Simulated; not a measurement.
in.yaml

```yaml
crystal:
  periodic: [false, false, false]
  atoms:
    - {symbol: C, position_ang: [0.000000, 0.000000, -1.489733]}
    - {symbol: N, position_ang: [0.000000, 0.000000, -0.308633]}
    - {symbol: Si, position_ang: [0.000000, 0.000000, 1.798367]}
basis:
  gaussian: {orbitals: cc-pVDZ}
magnetization: {spin_polarized: false, initial_magnetization: 3}
correlation: {method: sc_nevpt2, electrons: outside_noble_gas, active_space: {window: {electrons: 3, orbitals: 8}}}
accuracy: high
output: {forces: true}
```

```sh
$ dft run in.yaml --threads 1 --pin off --events-out ev --progress --plain --max-ram 2393MiB
```

The program prints:

```
915 factors; integrals over basis functions are off by at most 3.1e-9 eV
mean field evaluation 1: about -10367.1490 eV, gradient 1.5e1 eV
mean field evaluation 2: about -10367.1547 eV, gradient 1.5e1 eV
mean field evaluation 4: about -10368.4679 eV, gradient 4.2e0 eV
mean field evaluation 8: about -10368.6030 eV, gradient 1.2e0 eV
mean field evaluation 16: about -10369.6098 eV, gradient 3.1e-2 eV
mean field evaluation 32: about -10368.8066 eV, gradient 8.7e-9 eV
mean field evaluation 64: about -10367.4794 eV, gradient 3.4e0 eV
mean field -10369.60980642 eV, -381.0761316121 hartree, gradient 3.7e-8 eV, S^2 3.750000; 8 other end points of the search recorded, 0 dependent functions left out
reference -10369.60980642 eV, -381.0761316121 hartree; 15, 12 occupied and 31, 34 virtual orbitals, 915 factors
state -10369.88684747 eV, -381.0863126829 hartree
state -10369.88684747 eV, -381.0863126829 hartree; corrected -10377.79120461 eV, -381.3767924498 hartree
state -10368.98176282 eV, -381.0530514354 hartree
state -10368.98176282 eV, -381.0530514354 hartree; corrected -10377.37692730 eV, -381.3615680394 hartree
state -10369.88684747 eV, -381.0863126829 hartree; corrected -10377.79120461 eV, -381.3767924498 hartree
state -10368.51059846 eV, -381.0357364643 hartree
state -10368.51059846 eV, -381.0357364643 hartree; corrected -10375.75317700 eV, -381.3018963166 hartree
state -10369.88684747 eV, -381.0863126829 hartree; corrected -10377.79120461 eV, -381.3767924498 hartree
the calculation of the forces begins
Total energy: -10377.79120461 eV, -381.3767924498 hartree
Atom 0 at     0.000000     0.000000    -1.489733 Å, force    -0.000000    -0.000000    -1.987875 eV/Å
Atom 1 at     0.000000     0.000000    -0.308633 Å, force    -0.000000     0.000000     5.531224 eV/Å
Atom 2 at     0.000000     0.000000     1.798367 Å, force     0.000000    -0.000000    -3.543349 eV/Å
Dipole moment:    -0.000000    -0.000000     1.012969 e Å
```

Natural occupations: 0.9960 0.9925 0.9925 0.0048 0.0048 0.0033 0.0031 0.0031.

Forces (eV/Å):
```
C    0.000  0.000 -1.988
N    0.000  0.000  5.531
Si   0.000  0.000 -3.543
```

Ran on 1 thread of Intel Xeon 6975P-C, shared host: 17 s wall, 0.15 GiB peak host memory.
